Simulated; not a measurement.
# One shape, several levels: SiH3O− (SMILES [O-][SiH3])

Wanted: a comparison of 6 runs (HSE06/STO-3G, UB3LYP/STO-3G, UPBE/STO-3G, UPBE0/STO-3G, BCCD(T)/STO-3G, CCSD(T)/STO-3G) of SiH3O−. 

The calculation is run with an electronic-structure code.

5 further runs of the same task are left out: 5 that didn't finish.

### 1 The structure to begin with

SiH3O− has 5 atoms, charge -1, and is taken as a singlet. As SMILES, `[O-][SiH3]`. The H4–Si2 distance was set to 1.895 Å, away from the relaxed value.

Bond lengths: O1–Si2 1.535 Å, Si2–H3 1.516 Å, Si2–H5 1.516 Å. Angles: O1–Si2–H3 116.1°, O1–Si2–H5 116.1°, H3–Si2–H5 102.1°. A long bond or contact: Si2–H4 1.895 Å.

### 2 A single-point energy at HSE06/STO-3G (run 1)

Input file molecule.yaml:

```yaml
crystal:
  periodic: [false, false, false]
  atoms:
    - {symbol: O, position_ang: [-1.639324, 0.568975, 0.569681]}
    - {symbol: Si, position_ang: [-0.277854, 0.313185, -0.090619]}
    - {symbol: H, position_ang: [-0.299594, 0.050165, -1.583019]}
    - {symbol: H, position_ang: [0.697830, -1.174610, 0.561420]}
    - {symbol: H, position_ang: [0.738326, 1.432625, 0.020861]}
basis:
  gaussian: {orbitals: STO-3G}
total_charge: -1
hamiltonian: {xc: {name: HSE06}}
accuracy: high
```

Started as:

```
$ dft run molecule.yaml --threads 1 --pin off --max-ram 2610MiB --events-out events.jsonl --progress --plain --runs-dir runs
```

What it wrote:

```text
Warning: RAYON_NUM_THREADS=1 ignored (pool sized by the plan → 1); use --threads N
Functional definition: HSE06
  name "HSE06"
  parameter a = 0.25
  parameter omega = 0.11/bohr
  exchange = pbe_x - a*pbe_x_sr(omega) + a*exact_x_sr(omega)
  correlation = pbe_c
290 factors; integrals over basis functions are off by at most 3.0e-8 eV
52 factors; integrals over basis functions are off by at most 1.7e-9 eV
mean field evaluation 1: about -9839.2599 eV, gradient 2.2e1 eV
mean field evaluation 2: about -9839.4723 eV, gradient 2.2e1 eV
mean field evaluation 4: about -9841.2957 eV, gradient 1.7e0 eV
mean field evaluation 8: about -9841.2868 eV, gradient 4.6e-2 eV
mean field evaluation 16: about -9841.2868 eV, gradient 1.1e-8 eV
mean field -9841.28676507 eV, -361.6606179525 hartree, gradient 1.3e-8 eV, S^2 0.000000; 0 other end points of the search recorded, 0 dependent functions left out
reference -9841.28676663 eV, -361.6606180100 hartree; 13, 13 occupied and 4, 4 virtual orbitals, 290 factors
Total energy: -9841.28676663 eV, -361.6606180100 hartree
```

Run time: 1.1 s. Hardware: 1 thread of Arm Neoverse V1, shared host; peak memory 0.093 GiB.

### 3 The energy at UB3LYP/STO-3G (run 2)

Input file job.yaml:

```yaml
crystal:
  periodic: [false, false, false]
  atoms:
    - {symbol: O, position_ang: [-1.639324, 0.568975, 0.569681]}
    - {symbol: Si, position_ang: [-0.277854, 0.313185, -0.090619]}
    - {symbol: H, position_ang: [-0.299594, 0.050165, -1.583019]}
    - {symbol: H, position_ang: [0.697830, -1.174610, 0.561420]}
    - {symbol: H, position_ang: [0.738326, 1.432625, 0.020861]}
basis:
  gaussian:
    orbitals: STO-3G
total_charge: -1
magnetization:
  spin_polarized: true
  initial_magnetization: 0
hamiltonian:
  xc: {name: B3LYP}
accuracy: high
```

Started as:

```
$ dft run job.yaml --threads 1 --pin off --max-ram 2610MiB --events-out events.jsonl --progress --plain --runs-dir runs
```

What it wrote:

```text
Warning: RAYON_NUM_THREADS=1 ignored (pool sized by the plan → 1); use --threads N
Functional definition: B3LYP
  name "B3LYP"
  parameter a0 = 0.2
  parameter ax = 0.72
  parameter ac = 0.81
  exchange = (1 - a0 - ax)*slater_x + ax*b88_x + a0*exact_x
  correlation = (1 - ac)*vwn_rpa_c + ac*lyp_c
290 factors; integrals over basis functions are off by at most 3.0e-8 eV
mean field evaluation 1: about -9844.8279 eV, gradient 1.6e1 eV
mean field evaluation 2: about -9845.0657 eV, gradient 1.7e1 eV
mean field evaluation 4: about -9847.0704 eV, gradient 1.2e0 eV
mean field evaluation 8: about -9847.0564 eV, gradient 4.4e-4 eV
mean field evaluation 16: about -9847.0564 eV, gradient 1.2e-8 eV
mean field -9847.05637997 eV, -361.8726473895 hartree, gradient 1.2e-8 eV, S^2 0.000000; 0 other end points of the search recorded, 0 dependent functions left out
reference -9847.05640421 eV, -361.8726482800 hartree; 13, 13 occupied and 4, 4 virtual orbitals, 290 factors
Total energy: -9847.05640421 eV, -361.8726482800 hartree
```

Wall time 1.6 s (1 thread of Arm Neoverse V1, shared host); peak memory 0.12 GiB.

Run 3 isn't shown in full; the table further down has it.

### 4 The energy at UPBE0/STO-3G (run 4)

Changes to job.yaml since step 3:

```diff
@@ -9,10 +9,6 @@
 basis:
-  gaussian:
-    orbitals: STO-3G
+  gaussian: {orbitals: STO-3G}
 total_charge: -1
-magnetization:
-  spin_polarized: true
-  initial_magnetization: 0
-hamiltonian:
-  xc: {name: B3LYP}
+magnetization: {spin_polarized: true}
+hamiltonian: {xc: pbe0}
 accuracy: high
```

Started as:

```
$ dft run job.yaml --threads 1 --pin off --max-ram 2610MiB --events-out events.jsonl --progress --plain --runs-dir runs
```

What it wrote:

```text
Warning: RAYON_NUM_THREADS=1 ignored (pool sized by the plan → 1); use --threads N
Functional definition: PBE0
  name "PBE0"
[... 1 set-up line as earlier in the session ...]
  parameter kappa = 0.804
  parameter beta = 0.06672455060314922
  exchange = (1 - a)*pbe_x(kappa = kappa, mu = beta*pi^2/3) + a*exact_x
  correlation = pbe_c(beta = beta)
290 factors; integrals over basis functions are off by at most 3.0e-8 eV
mean field evaluation 1: about -9839.5085 eV, gradient 1.6e1 eV
mean field evaluation 2: about -9839.8532 eV, gradient 1.6e1 eV
mean field evaluation 4: about -9841.5547 eV, gradient 8.8e-1 eV
mean field evaluation 8: about -9841.5402 eV, gradient 6.5e-4 eV
mean field evaluation 16: about -9841.5402 eV, gradient 9.9e-9 eV
mean field -9841.54020890 eV, -361.6699318415 hartree, gradient 9.9e-9 eV, S^2 0.000000; 0 other end points of the search recorded, 0 dependent functions left out
reference -9841.54021007 eV, -361.6699318847 hartree; 13, 13 occupied and 4, 4 virtual orbitals, 290 factors
Total energy: -9841.54021007 eV, -361.6699318847 hartree
```

Run time: 1.5 s. Hardware: 1 thread of Arm Neoverse V1, shared host; peak memory 0.12 GiB.

Run 5 isn't shown in full; the table further down has it.

### 5 A single-point energy at CCSD(T)/STO-3G (run 6)

Input file input.yaml:

```yaml
crystal:
  periodic: [false, false, false]
  atoms:
    - symbol: O
      position_ang: [-1.639324, 0.568975, 0.569681]
    - symbol: Si
      position_ang: [-0.277854, 0.313185, -0.090619]
    - symbol: H
      position_ang: [-0.299594, 0.050165, -1.583019]
    - symbol: H
      position_ang: [0.697830, -1.174610, 0.561420]
    - symbol: H
      position_ang: [0.738326, 1.432625, 0.020861]
basis:
  gaussian:
    orbitals: STO-3G
scf:
  omitted_lower_state_checks: [cluster_reference, increment]
total_charge: -1
correlation:
  method: ccsd_t
  frozen_orbitals: {H: 0, O: 1, Si: 5}
accuracy: high
```

Started as:

```
$ dft run input.yaml --threads 1 --pin off --max-ram 2610MiB --events-out events.jsonl --progress --plain --runs-dir runs
```

What it wrote:

```text
Warning: RAYON_NUM_THREADS=1 ignored (pool sized by the plan → 1); use --threads N
Functional definition: HF
  name "HF"
  exchange = exact_x
  correlation = 0
these checks for a lower state are left out or cut short: cluster_reference, increment
290 factors; integrals over basis functions are off by at most 3.0e-8 eV
mean field evaluation 1: about -9818.2217 eV, gradient 2.1e1 eV
mean field evaluation 2: about -9818.2516 eV, gradient 2.1e1 eV
mean field evaluation 4: about -9820.1056 eV, gradient 1.8e0 eV
mean field evaluation 8: about -9820.1258 eV, gradient 3.0e-2 eV
mean field -9820.12583194 eV, -360.8829680034 hartree, gradient 2.3e-8 eV, S^2 0.000000; 0 other end points of the search recorded, 0 dependent functions left out
6 core orbitals not correlated: weight in the atoms' cores, before any rotation towards them, 1.000 or more for the frozen orbitals, at most 0.000 for the correlated occupied ones
reference -9820.12583194 eV, -360.8829680034 hartree; 7, 7 occupied and 4, 4 virtual orbitals, 290 factors
second order -2.57083506 eV of doubles, -0.00000000 eV of singles
cycle   1  -2.79261248 eV  change   -2.2e-1 eV  update   1.2e-1
cycle   2  -3.07865983 eV  change   -2.9e-1 eV  update   4.4e-2
cycle   3  -3.17488791 eV  change   -9.6e-2 eV  update   2.4e-2
cycle   4  -3.17829910 eV  change   -3.4e-3 eV  update   5.3e-3
cycle   5  -3.17769658 eV  change    6.0e-4 eV  update   2.7e-3
cycle   6  -3.17776565 eV  change   -6.9e-5 eV  update   1.1e-3
cycle   7  -3.17729178 eV  change    4.7e-4 eV  update   2.9e-4
cycle   8  -3.17737809 eV  change   -8.6e-5 eV  update   8.5e-5
cycle   9  -3.17745840 eV  change   -8.0e-5 eV  update   2.9e-5
cycle  10  -3.17745146 eV  change    6.9e-6 eV  update   1.0e-5
cycle  11  -3.17744933 eV  change    2.1e-6 eV  update   3.0e-6
cycle  12  -3.17744799 eV  change    1.3e-6 eV  update   9.8e-7
cycle  13  -3.17744849 eV  change   -5.0e-7 eV  update   3.6e-7
cycle  14  -3.17744864 eV  change   -1.5e-7 eV  update   1.3e-7
cycle  15  -3.17744853 eV  change    1.1e-7 eV  update   3.9e-8
cycle  16  -3.17744773 eV  change    8.0e-7 eV  update   1.8e-7
cycle  17  -3.17744763 eV  change    9.9e-8 eV  update   9.2e-8
cycle  18  -3.17744758 eV  change    5.1e-8 eV  update   2.2e-8
cycle  19  -3.17744756 eV  change    1.4e-8 eV  update   7.8e-9
cycle  20  -3.17744756 eV  change   9.0e-10 eV  update   2.5e-9
cycle  21  -3.17744756 eV  change   4.0e-11 eV  update  8.1e-10
perturbative correction -0.22582548 eV, -0.0082989334 hartree
Total energy: -9823.52910499 eV, -361.0080359811 hartree
Checks for a lower state left out: cluster_reference, increment
```

Run time: 0.14 s. Hardware: 1 thread of Arm Neoverse V1, shared host.

### 6 All runs side by side

| run | level | frozen core orbitals | energy (Eh) | wall time |
| --- | --- | --- | --- | --- |
| 1 | HSE06/STO-3G | – | -361.660618 | 1.1 s |
| 2 | UB3LYP/STO-3G | – | -361.872648 | 1.6 s |
| 3 | UPBE/STO-3G | – | -361.628583 | 1.5 s |
| 4 | UPBE0/STO-3G | – | -361.669932 | 1.5 s |
| 5 | BCCD(T)/STO-3G | 6 | -361.008317 | 0.16 s |
| 6 | CCSD(T)/STO-3G | 6 | -361.008036 | 0.14 s |

### 7 Outcome

| quantity | value |
| --- | --- |
| run 6: total energy | -361.00804 Eh |
| run 6: correlation energy (6 core orbitals frozen) | -125.1 mEh |
| run 6: (T) correction | -8.30 mEh |
| run 6: T1 diagnostic | 0.025 |

Totals of different functionals can't be ranked against each other. In runs 1, 2, 3, 4, 5, 6 the basis is minimal, so the values are rough. All runs together took 6.1 s, the longest 1.6 s.
